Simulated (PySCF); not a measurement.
# C3H4O (propargyl alcohol) at 6 levels

We compute a comparison of 6 runs (BLYP/def2-SVPD, CAM-B3LYP/def2-SVPD, M06-2X/def2-SVPD, SVWN5/def2-SVPD, TPSS/def2-SVPD, revPBE/def2-SVPD) of C3H4O (propargyl alcohol). 

Program for the calculation: PySCF 2.14.0.

1 further run of the same task is left out (set aside as unsound or not needed).

## Step 1: Starting point

C3H4O: 8 atoms, total charge 0, spin state singlet. SMILES: `C#CCO`. Geometry: relaxed at PBE0-D4/def2-TZVP. This is one conformer, not always the lowest.

Bond lengths: C1–C2 1.200 Å, C2–C3 1.458 Å, C3–O4 1.410 Å, C1–H5 1.064 Å, C3–H6 1.099 Å, C3–H7 1.093 Å, O4–H8 0.961 Å. Angles: C1–C2–C3 178.1°, C2–C3–O4 113.4°, C2–C1–H5 179.3°, C2–C3–H6 108.8°, C2–C3–H7 109.6°, O4–C3–H6 111.4°, O4–C3–H7 106.3°, C3–O4–H8 108.1°, H6–C3–H7 107.1°.

## Step 2: A single-point energy at BLYP/def2-SVPD (run 1)

job.py reads:

```python
# C#CCO
from pyscf import gto, dft

system = gto.M(
    atom='''
C     -1.201866     2.615041    -2.056230
C     -0.211612     1.184065    -0.601405
C      0.976818    -0.621436     1.107361
O     -0.532071    -2.761835     1.601543
H     -2.084708     3.899525    -3.327921
H      2.826274    -1.159574     0.331439
H      1.323470     0.277525     2.934064
H     -1.096287    -3.433292     0.011130
''',
    charge=0,
    verbose=3,
    unit='bohr',
    basis='def2-svpd',
    max_memory=1860,
)

calc0 = dft.RKS(system, xc='blyp')
calc0.conv_tol = 1e-10
calc0.grids.level = 5
calc0.kernel()
if not calc0.converged:
    calc0 = calc0.newton().run(calc0.mo_coeff, calc0.mo_occ)

e_final = calc0.e_tot
print('E(%s) = %.9f' % ('BLYP', e_final))
```

Command:

```sh
$ OMP_NUM_THREADS=1 python job.py
```

Output:

```text
converged SCF energy = -191.669405965546
E(BLYP) = -191.669405966
```

It took 24 s on 1 thread of Arm Neoverse V1, shared host; peak memory 0.61 GiB.

## Step 3: The energy at CAM-B3LYP/def2-SVPD (run 2)

job.py reads:

```python
from pyscf import gto, dft

mol = gto.Mole()
mol.atom = '''
C     -1.201866     2.615041    -2.056230
C     -0.211612     1.184065    -0.601405
C      0.976818    -0.621436     1.107361
O     -0.532071    -2.761835     1.601543
H     -2.084708     3.899525    -3.327921
H      2.826274    -1.159574     0.331439
H      1.323470     0.277525     2.934064
H     -1.096287    -3.433292     0.011130
'''
mol.basis = 'def2-svpd'
mol.verbose = 4
mol.max_memory = 1860
mol.unit = 'bohr'
mol.build()

calc0 = dft.RKS(mol)
calc0.xc = 'cam-b3lyp'
calc0.conv_tol = 1e-10
calc0.grids.level = 5
calc0.kernel()
if not calc0.converged:
    calc0 = calc0.newton().run(calc0.mo_coeff, calc0.mo_occ)

energy = calc0.e_tot
print(f'total energy: {energy:.8f} hartree')
```

Command:

```sh
$ OMP_NUM_THREADS=1 python job.py
```

Output:

```text
PySCF version 2.14.0

[... 78 lines left out ...]
converged SCF energy = -191.639639457357
total energy: -191.63963946 hartree
```

Wall time 47 s (1 thread of Arm Neoverse V1, shared host); peak memory 0.61 GiB.

Runs 3 to 5 aren't shown in full; the table further down has their settings and results.

## Step 4: A single-point energy at revPBE/def2-SVPD (run 6)

job.py reads:

```python
from pyscf import gto, dft

molecule = gto.M(
    atom='''
C       -0.636000       1.383820      -1.088110
C       -0.111980       0.626580      -0.318250
C        0.516910      -0.328850       0.585990
O       -0.281560      -1.461500       0.847500
H       -1.103180       2.063540      -1.761060
H        1.495600      -0.613620       0.175390
H        0.700350       0.146860       1.552640
H       -0.580130      -1.816820       0.005890
''',
    verbose=4,
    basis='def2-svpd',
    charge=0,
    max_memory=1860,
)

mf = dft.RKS(molecule)
mf.xc = 'revpbe'
mf.conv_tol = 1e-10
mf.grids.level = 5
mf.kernel()
if not mf.converged:
    mf = mf.newton().run(mf.mo_coeff, mf.mo_occ)

e_final = mf.e_tot
print(f'total energy: {e_final:.8f} hartree')
```

Command:

```sh
$ OMP_NUM_THREADS=1 python job.py
```

Output:

```text
PySCF version 2.14.0

[... 80 lines left out ...]
converged SCF energy = -191.678604165217
total energy: -191.67860417 hartree
```

It took 24 s on 1 thread of Arm Neoverse V1, shared host; peak memory 0.61 GiB.

## Step 5: Overview of the runs

```csv
run,level,energy (Eh),dipole moment (D),HOMO energy (eV),LUMO energy (eV),wall time
1,BLYP/def2-SVPD,-191.669406,1.39,-6.47,-0.73,24 s
2,CAM-B3LYP/def2-SVPD,-191.639639,1.51,-9.38,0.98,47 s
3,M06-2X/def2-SVPD,-191.645829,1.49,-9.27,0.69,58 s
4,SVWN5/def2-SVPD,-190.110146,1.40,-6.70,-1.00,17 s
5,TPSS/def2-SVPD,-191.760869,1.39,-6.64,-0.54,58 s
6,revPBE/def2-SVPD,-191.678604,1.35,-6.52,-0.71,24 s
```

## Step 6: What came out

```
            quantity          value
 run 6: total energy  -191.67860 Eh
run 6: dipole moment         1.35 D
  run 6: HOMO energy       -6.52 eV
  run 6: LUMO energy       -0.71 eV
run 6: HOMO–LUMO gap        5.81 eV
```

What this shows: The dipole moment (its size) runs from 1.35 D (revPBE/def2-SVPD) to 1.51 D (CAM-B3LYP/def2-SVPD). The HOMO–LUMO gap runs from 5.70 eV (SVWN5/def2-SVPD) to 10.36 eV (CAM-B3LYP/def2-SVPD). Totals of different functionals can't be ranked against each other. All runs together took 3.8 min, the longest 58 s.
